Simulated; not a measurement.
Results of r²SCAN (PAW) for C (P6₃/mmc, No. 194, 12 atoms in the cell; start mp-606949).

Run with plane-wave cutoff 500 eV, 18×18×2 k mesh (along the axes of the cell as run), Fermi–Dirac smearing 0.05 eV, scalar-relativistic PAW data made under PBE.

Cell (relaxed at this level):

C is taken in the hexagonal space group P6₃/mmc (No. 194), Pearson symbol hP12. This is a hypothetical cell, not ordinary graphite: flat graphene layers stand in groups of three, with wide empty space between the groups. No dispersion correction was used, so the layer spacings and c are only weakly determined. Lattice parameters: a = b = 2.4559 Å, c = 29.6732 Å, α = β = 90.00°, γ = 120.00°. C1 on 4f has 3 C at 1.418 Å (trigonal planar). C2 on 4f sees 3 C at 1.418 Å (trigonal planar). C3 on 2b is coordinated by 3 C at 1.418 Å (trigonal planar). C4 on 2d sees 3 C at 1.418 Å (trigonal planar). (Neighbours: up to the widest gap in distance over summed covalent radii, below 1.35, at either atom.)

**Question.** What does this level give for the band gap?

**Answer.** 
band gap: none resolved. The k mesh shows 0.01 eV between the filled and empty bands, which is below the smearing width of 0.05 eV and can't be told from zero.

Note: the relaxation could not lower the start's symmetry, so the cell can be a saddle point above a distorted one.

Static lattice: no zero-point or thermal effects.

Computing time: around 4 core-minutes (rough).

A start named mp-… is a Materials Project structure, which need not be a measured phase.
